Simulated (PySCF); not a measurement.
The first ionisation energy along the alkali metals

Calculated with PySCF 2.14 from differences of total energies of unrestricted determinants, without spin-orbit coupling. Values in eV. The last column holds reference values (NIST; (s) semi-empirical, (t) theoretical, else measured). Unmarked ones compare directly (S terms, centres of terms, or small fine structure); those marked * lie between the lowest fine-structure levels and include a spin-orbit shift.

```tsv
element	configurations	UHF	LDA	PBE	PBE0	r2SCAN	reference
Li (aug-cc-pVDZ-DK, spin-free X2C)	[He] 2s1 → 1s2	5.342	5.451	5.577	5.564	5.385	5.392
K (aug-cc-pVDZ-X2C, spin-free X2C)	[Ar] 4s1 → [Ar]	4.019	4.515	4.444	4.379	4.244	4.341
Rb (aug-cc-pVDZ-X2C, spin-free X2C)	[Kr] 5s1 → [Kr]	3.803	4.365	4.264	4.193	4.074	4.177
Fr (aug-cc-pVDZ-X2C, spin-free X2C)	[Rn] 7s1 → [Rn]	3.578	4.242	4.104	4.028	3.918	4.073
```

Fill in the row of Cs (aug-cc-pVDZ-X2C, spin-free X2C) ([Xe] 6s1 → [Xe]).

UHF 3.480; LDA 4.069; PBE 3.956; PBE0 3.883; r2SCAN 3.765; reference 3.894 (eV).
